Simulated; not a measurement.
The input (input.yaml):

```yaml
crystal:
  periodic: [false, false, false]
  atoms:
    - { symbol: Al, position_ang: [0.0, 0.0, 0.0] }
    - { symbol: C, position_ang: [0.0, 0.0, 2.32] }
    - { symbol: H, position_ang: [-0.9996, -0.3092, 2.6905] }
    - { symbol: H, position_ang: [0.7676, -0.7111, 2.6905] }
    - { symbol: H, position_ang: [0.232, 1.0203, 2.6905] }
    - { symbol: H, position_ang: [1.351, 0.0, -0.78] }
    - { symbol: F, position_ang: [-1.4635, 0.0, -0.845] }
    - { symbol: H, position_ang: [-0.2382, -1.749, 0.5865] }
    - { symbol: H, position_ang: [-0.19, -1.3947, 1.5677] }
basis:
  gaussian: { orbitals: def2-SVP }
hamiltonian:
  xc: b3lyp
  dispersion: d4
relax:
  f_tol: 0.15
  max_steps: 25
  restrain:
    - { distance: [0, 7], at: 1.56, k: 30.0 }
    - { distance: [8, 1], at: 1.11, k: 30.0 }
    - { distance: [0, 1], at: 3.17, k: 30.0 }
    - { distance: [8, 7], at: 1.86, k: 30.0 }
```

Launched with:

```bash
$ dft run input.yaml --threads 1 --pin off --max-ram 2048MiB --backend cpu --events-out ev --progress --plain --runs-dir out
```

Hardware: 1 thread of Arm Neoverse V2, on a shared host.

Task: Roughly how long does this run take, and how much memory?

Result: 24 s, with a peak of 0.16 GiB, for 10 ionic steps.
